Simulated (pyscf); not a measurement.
A first-order saddle from PySCF, ωB97X-D3(BJ)/def2-SVP:

```xyz
7

S     -0.8149     0.4387     1.4117
Sn     0.3227     0.4274    -0.6566
Cl     2.4248     1.3622    -0.4640
Cl    -0.7902     1.5885    -2.3163
Cl     0.5338    -1.7618    -1.3802
H     -1.3115    -0.8656     1.1613
H     -1.6645    -2.0174     0.8641
```
Charge 0, spin multiplicity 2.

Surface: doublet, charge 0. Lowest wavenumbers (cm⁻¹): 971i, 29, 95, 102, 119.

**Question.** What reaction is this the transition state of?

**Answer.** HS–Sn(Cl)(Cl)–Cl (SMILES [SH][Sn]([Cl])([Cl])[Cl]) + H• (SMILES [H]) ⇌ •S–Sn(Cl)(Cl)–Cl (SMILES [S][Sn]([Cl])([Cl])[Cl]) + H₂ (SMILES [H][H]), a hydrogen abstraction read from left to right: H–S broken and H–H formed. At ωB97M-D3(BJ)/def2-TZVP it lies +3.5 kcal/mol from the left side and +16.2 kcal/mol from the right (each side as separated species at their lowest structures found; that of HS–SnCl₃ keeps a small imaginary mode, 20i cm⁻¹, so it is not a strict minimum). This is the saddle that the search found; another between the same sides may lie lower. The angle at the transferred H is 175°. Elements past Kr carry the def2 core potentials, without spin-orbit coupling.
